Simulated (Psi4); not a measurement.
**CH4N (SMILES C[NH]) at UM06-L/def2-TZVP**

What is the vertical doublet–quartet gap of CH4N at UM06-L/def2-TZVP? 

The results are computed with Psi4 1.11.

## (1) The structure to begin with

CH4N: 6 atoms, total charge 0, spin state doublet. As SMILES, `C[NH]`. The shape is that of a PBE0-D4/def2-TZVP optimisation.

Bond lengths: C1–N2 1.430 Å, C1–H3 1.101 Å, C1–H4 1.091 Å, C1–H5 1.101 Å, N2–H6 1.025 Å. Angles: C1–N2–H6 106.9°, N2–C1–H3 111.4°, N2–C1–H4 110.8°, N2–C1–H5 111.7°, H3–C1–H4 108.5°, H3–C1–H5 105.6°, H4–C1–H5 108.6°.

## (2) Energy and gradient at UM06-L/def2-TZVP

Input file ch4n.xyz:

```xyz
6
CH4N
C     -0.068100    -0.273300    -0.237300
N     -0.284200     0.423100     0.992400
H     -0.267300     0.373500    -1.106000
H     -0.712900    -1.151300    -0.303700
H      0.978900    -0.597100    -0.342200
H      0.353600     1.225100     0.996700
```

Input file ch4n.py:

```python
import psi4

psi4.set_memory(1600000000)
psi4.set_num_threads(1)
psi4.core.set_output_file('psi4.out', False)

with open('ch4n.xyz') as f:
    atoms = ''.join(f.readlines()[2:])
molecule = psi4.geometry('0 2\n' + atoms + 'symmetry c1\nno_reorient\nno_com')

options = {'reference': 'uks', 'puream': True, 'e_convergence': 1e-09, 'd_convergence': 1e-08, 'scf_type': 'pk', 'dft_radial_points': 99, 'dft_spherical_points': 590, 'maxiter': 200}
psi4.set_options(options)

E = psi4.gradient("m06-l/def2-TZVP", molecule=molecule)
print('gradient / Eh bohr^-1')
print(E.np.round(6))
```

Run with:

```console
$ python ch4n.py
```

psi4.out, cut to the lines that bear on the results:

```text
[...]
  Running in c1 symmetry.
[...]
  Nuclear repulsion =   36.269361583998482
[...]
  Multiplicity = 2
[...]
  Nalpha       = 9
  Nbeta        = 8
[...]
    Number of basis functions: 86
[...]
   @UKS iter   1:   -94.96762239569586   -3.25772e-01   8.14042e-03 ADIIS/DIIS
[...]
   @UKS iter  12:   -95.21357447161803   -1.98952e-12   5.91267e-09 DIIS
[...]
   @S^2 Observed:                7.558658824E-01
[...]
    Orbital Energies [Eh]
    ---------------------
    Alpha Occupied:
       1A    -14.188497     2A    -10.073999     3A     -0.855947
       4A     -0.621933     5A     -0.440313     6A     -0.409398
       7A     -0.372153     8A     -0.259645     9A     -0.235302
    Alpha Virtual:
      10A      0.046229    11A      0.082325    12A      0.112476
      13A      0.118918    14A      0.152908    15A      0.245604
      16A      0.246089    17A      0.297831    18A      0.355571
      19A      0.364657    20A      0.389640    21A      0.394692
      22A      0.426886    23A      0.445645    24A      0.475609
      25A      0.493071    26A      0.581966    27A      0.650993
[...]
  @UKS Final Energy:   -95.21357447161803
   => Energetics <=
    Nuclear Repulsion Energy =             36.2693615839984815
    One-Electron Energy =                -199.4138751308370843
    Two-Electron Energy =                  81.7272160935409602
    DFT Exchange-Correlation Energy =     -13.7962770183203993
    Empirical Dispersion Energy =           0.0000000000000000
    VV10 Nonlocal Energy =                  0.0000000000000000
    Total Energy =                        -95.2135744716180312
[...]
 Multipole Moments:
 ------------------------------------------------------------------------------------
     Multipole            Electronic (a.u.)      Nuclear  (a.u.)        Total (a.u.)
 ------------------------------------------------------------------------------------
 L = 1.  Multiply by 2.5417464519 to convert [e a0] to [Debye]
 Dipole X            :          4.3344269           -3.8658127            0.4686141
 Dipole Y            :         -2.0830283            2.2149480            0.1319197
 Dipole Z            :         -9.5911699            9.0098362           -0.5813336
 Magnitude           :                                                    0.7582551
[...]
  -Total Gradient:
     Atom            X                  Y                   Z
    ------   -----------------  -----------------  -----------------
       1       -0.000815384477    -0.001538215243    -0.000337514333
       2        0.000387828860     0.000762947588     0.000177369701
       3       -0.000497137648     0.001840450686    -0.000980010929
       4       -0.001004519239    -0.001075596878     0.000245776698
       5        0.002009302779    -0.000111725325     0.000551361211
       6       -0.000057086919     0.000125244352     0.000318291599
[...]
```

Standard output:

```text
gradient / Eh bohr^-1
[[-8.150e-04 -1.538e-03 -3.380e-04]
 [ 3.880e-04  7.630e-04  1.770e-04]
 [-4.970e-04  1.840e-03 -9.800e-04]
 [-1.005e-03 -1.076e-03  2.460e-04]
 [ 2.009e-03 -1.120e-04  5.510e-04]
 [-5.700e-05  1.250e-04  3.180e-04]]
```

It took 68 s on 1 thread of Intel Xeon Platinum 8375C at 2.90GHz (Ice Lake), shared host; peak memory 0.99 GiB.

## (3) The quartet at the same level

Input file run.py:

```python
import numpy as np
from ase.calculators.psi4 import Psi4
from ase import Atoms

a = Atoms(['C', 'N', 'H', 'H', 'H', 'H'], positions=[
    [-0.068100, -0.273300, -0.237300],
    [-0.284200, 0.423100, 0.992400],
    [-0.267300, 0.373500, -1.106000],
    [-0.712900, -1.151300, -0.303700],
    [0.978900, -0.597100, -0.342200],
    [0.353600, 1.225100, 0.996700],
])
calc = Psi4(atoms=a, method='m06-l', basis='def2-TZVP', memory='1600MB', num_threads=1, charge=0, multiplicity=4, label='psi4-calc', reference='uks')
calc.psi4.set_options({'puream': True, 'e_convergence': 1e-09, 'd_convergence': 1e-08, 'scf_type': 'pk', 'dft_radial_points': 99, 'dft_spherical_points': 590, 'maxiter': 200})
a.calc = calc

forces = a.get_forces()
print(f'energy: {a.get_potential_energy():.6f} eV')
print('forces / eV A^-1')
print(np.round(forces, 5))
```

Run with:

```console
$ python run.py
```

psi4-calc.dat, cut to the lines that bear on the results:

```text
[...]
  Running in c1 symmetry.
[...]
  Nuclear repulsion =   36.269361583998482
[...]
  Multiplicity = 4
[...]
  Nalpha       = 10
  Nbeta        = 7
[...]
    Number of basis functions: 86
[...]
   @UKS iter   1:   -94.70845411724984   -6.66041e-02   7.58310e-03 DIIS/ADIIS
[...]
   @UKS iter  15:   -94.94366299686527   -1.10987e-11   8.39280e-09 DIIS
[...]
   @S^2 Observed:                3.760581312E+00
[...]
  @UKS Final Energy:   -94.94366299686527
   => Energetics <=
    Nuclear Repulsion Energy =             36.2693615839984815
    One-Electron Energy =                -197.7786882300079014
    Two-Electron Energy =                  80.2359265336722416
    DFT Exchange-Correlation Energy =     -13.6702628845280962
    Empirical Dispersion Energy =           0.0000000000000000
    VV10 Nonlocal Energy =                  0.0000000000000000
    Total Energy =                        -94.9436629968652710
[...]
 Multipole Moments:
 ------------------------------------------------------------------------------------
     Multipole            Electronic (a.u.)      Nuclear  (a.u.)        Total (a.u.)
 ------------------------------------------------------------------------------------
 L = 1.  Multiply by 2.5417464519 to convert [e a0] to [Debye]
 Dipole X            :         -1.7174399            0.8852400           -0.8321999
 Dipole Y            :         -0.8402708           -0.4528197           -1.2930905
 Dipole Z            :          1.6689008           -1.9943435           -0.3254427
 Magnitude           :                                                    1.5717992
[...]
  -Total Gradient:
     Atom            X                  Y                   Z
    ------   -----------------  -----------------  -----------------
       1        0.036630748207     0.026954265980    -0.022210846697
       2        0.017299326565     0.078090148435     0.071262337534
       3        0.005206849145    -0.015913336274    -0.005452844012
       4        0.000900463992     0.002886579382     0.002116668698
       5       -0.009813290408    -0.004873357625    -0.014782347491
       6       -0.050215049162    -0.087112206903    -0.030902702297
[...]
```

Standard output:

```text
energy: -2583.548664 eV
forces / eV A^-1
[[-1.88363 -1.38604  1.14213]
 [-0.88957 -4.01556 -3.66446]
 [-0.26775  0.8183   0.2804 ]
 [-0.0463  -0.14843 -0.10884]
 [ 0.50462  0.2506   0.76014]
 [ 2.58216  4.47949  1.58908]]
```

Wall time 81 s (1 thread of Intel Xeon Platinum 8375C at 2.90GHz (Ice Lake), shared host); peak memory 1 GiB.

## (4) What came out

At UM06-L/def2-TZVP:

```
                                        quantity         value
                           doublet: total energy  -95.21357 Eh
                          doublet: dipole moment        1.93 D
     doublet: HOMO energy (highest over α and β)      -6.36 eV
      doublet: LUMO energy (lowest over α and β)      -2.96 eV
                                   doublet: ⟨S²⟩         0.756
               doublet: largest force on an atom    0.110 eV/Å
                           quartet: total energy  -94.94366 Eh
                          quartet: dipole moment        4.00 D
     quartet: HOMO energy (highest over α and β)      -0.54 eV
                                   quartet: ⟨S²⟩         3.761
               quartet: largest force on an atom    5.509 eV/Å
vertical energy of the quartet above the doublet      7.345 eV
```

At this shape the quartet lies 7.34 eV (709 kJ/mol) above the doublet.
